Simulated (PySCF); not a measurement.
Bonds (- single, = double, # triple, : aromatic): C1=C2 1.328 Å, C2-O3 1.373 Å, O3-C4 1.345 Å, C4=O5 1.194 Å. C1 carries H6, H7; C2 carries H8; C4 carries H9. H6 is cis to O3; H7 is trans to O3.

How the numbers were obtained: PBE0-D3(BJ)/def2-SVP structure, J: B3LYP/pcJ-1, shieldings: GIAO CAM-B3LYP/pcSseg-2, in PySCF (isolated molecule, no relativistic terms, one computed conformer).

Predict the 2D correlation tables (HSQC, COSY, HMBC).

## Answers



HSQC (one-bond C–H):
```csv
δH,δC,"1J(C,H) (Hz)"
8.08 (H8),153.1 (C2),199
7.94 (H9),167.0 (C4),242
5.23 (H6),107.2 (C1),170
4.82 (H7),107.2 (C1),175
```

COSY cross peaks (|J| ≥ 2 Hz):
```csv
δH,δH,abs. J (Hz),bonds
8.08 (H8),5.23 (H6),15.8,3
8.08 (H8),4.82 (H7),7.5,3
```

HMBC (two and three bonds, |J| ≥ 2.5 Hz):
```csv
δH,δC [abs. J in Hz]
8.08 (H8),"167.0 (C4) [4.3], 107.2 (C1) [9.8]"
7.94 (H9),153.1 (C2) [5.2]
5.23 (H6),153.1 (C2) [7.7]
4.82 (H7),153.1 (C2) [9.0]
```

δ = σ(ref) − σ, references computed at the same level: 1H (σ = 31.34 ppm) and 13C (σ = 182.55 ppm) against TMS.

Unscaled 3J(H,H) at this level run about 10 % above measured values. Shifts are as computed, not scaled to solution data. Of 1211 compounds with measured shifts, 218 miss one by over three times the rms of a fit or turn the order of signals round; such compounds aren't used in these exercises.

Wall times with 9 atoms in the input: B3LYP/pcJ-1 indirect spin-spin coupling, 23 s; CAM-B3LYP/pcSseg-2 NMR shielding, 25 s. They ran on one thread (processor not recorded). The times give a sense of scale, and aren't a controlled comparison.
